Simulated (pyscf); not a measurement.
Thermochemistry of product channels of HO–SiH₂–OH + hydroxyl (OH•) on the doublet surface, in kcal/mol, from ωB97M-D3(BJ)/def2-TZVP energies (ideal gas, 1 atm, RRHO with modes under 100 cm⁻¹ raised to 100, one conformer, R ln 2 for the mirror images of HO–SiH₂–OH and HO–SiH•–OH but none for HO–Si•(OH)–OH, which raises ΔG of the H₂ channel by RT ln 2). Single points on ωB97X-D3(BJ)/def2-SVP structures (PySCF, gas phase).

```csv
products,ΔE,ΔH(298 K),ΔG(298 K),ΔG(900 K)
HO–Si•(OH)–OH + hydrogen (H₂),___,-44.7,-43.6,___
HO–SiH•–OH + water (H₂O),-21.8,-19.7,-21.5,-24.7
```

**Question.** Some entries are withheld; supply them.

**Answer.** 
- HO–Si•(OH)–OH + hydrogen (H₂), ΔE: -44.0
- HO–Si•(OH)–OH + hydrogen (H₂), ΔG(900 K): -42.7

These are energies of the channels, which say nothing of barriers. Left out: orbital degeneracy and the spin-orbit lowering of OH.
